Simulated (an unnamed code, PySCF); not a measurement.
Species: BO, charge 0, multiplicity 2. SMILES: [B]=O
Structure (B3LYP-D3(BJ)/def2-TZVP (unnamed code) minimum search):
```xyz
2

B      0.0000     0.0000    -0.7398
O      0.0000     0.0000     0.4623
```
Charge 0, spin multiplicity 2.

Wanted: enthalpy of formation at 298 K, in kcal/mol. Terms: no spin-orbit coupling; valence correlation only; non-relativistic; 6-31G* and kin with 6d, 5d where marked; open shells spin-unrestricted. CBS marks a two-point X^-3 extrapolation of the correlation energy; Hartree-Fock from the larger set (for Q and 5 zeta extrapolated as (X+1)exp(-9√X)). First-principles rows: single points at B3LYP-D3(BJ) geometries (unnamed code), with unscaled harmonic terms from B3LYP/6-31G* at its own minima, enthalpies of formation by atomisation with measured atoms.

| species | coefficient | E at B3LYP/6-31G* (unnamed code), Eh | E at M06-2X/def2-TZVPD (PySCF), Eh | H(298 K) - E, kcal/mol |
|---|---|---|---|---|
| [B]=O | +1 | -100.02406 | -100.03271 | 4.83 |
| B atom | -1 | -24.65435 | -24.64988 | - |
| O atom | -1 | -75.06062 | -75.06660 | - |

The atoms take no thermal term, since their enthalpies of formation at 0 K are used: the result is the sum of coefficient times E, plus the molecule's thermal term, plus number times (enthalpy of formation minus H(298) - H(0)) over the atoms. Measured values of the atoms (G2/97 table in ASE), kcal/mol:

```
atom  number  enthalpy of formation of the gas at 0 K  H(298) - H(0) of the element's standard state
----  ------  ---------------------------------------  ---------------------------------------------
B          1                                   136.20                                           0.29
O          1                                    58.99                                           1.04
```

Coupled cluster (unnamed code) is a level with limits of its own, used here on species with T1 under 0.025 (0.045 for open shells) and stable references: CCSD(T)/CBS(cc-pVQZ,cc-pV5Z). Value to compare with, CCSD(T)/CBS(cc-pVQZ,cc-pV5Z) (unnamed code): 4.9 kcal/mol. 1 Eh = 627.5095 kcal/mol.

Question: Work the quantity out at each level, and compare with CCSD(T)/CBS(cc-pVQZ,cc-pV5Z) (unnamed code).

Answer: 
- B3LYP/6-31G*: the sum of coefficient times E is -0.30909 Eh, or -193.96 kcal/mol; the thermal terms add 4.83; the atoms' measured terms add 193.86. Result: 4.7 kcal/mol. Its difference against CCSD(T)/CBS(cc-pVQZ,cc-pV5Z) (unnamed code) is -0.2 kcal/mol.
- M06-2X/def2-TZVPD: the sum of coefficient times E is -0.31623 Eh, or -198.44 kcal/mol; the thermal terms add 4.83; the atoms' measured terms add 193.86. Result: 0.3 kcal/mol. Its difference against CCSD(T)/CBS(cc-pVQZ,cc-pV5Z) (unnamed code) is -4.6 kcal/mol.
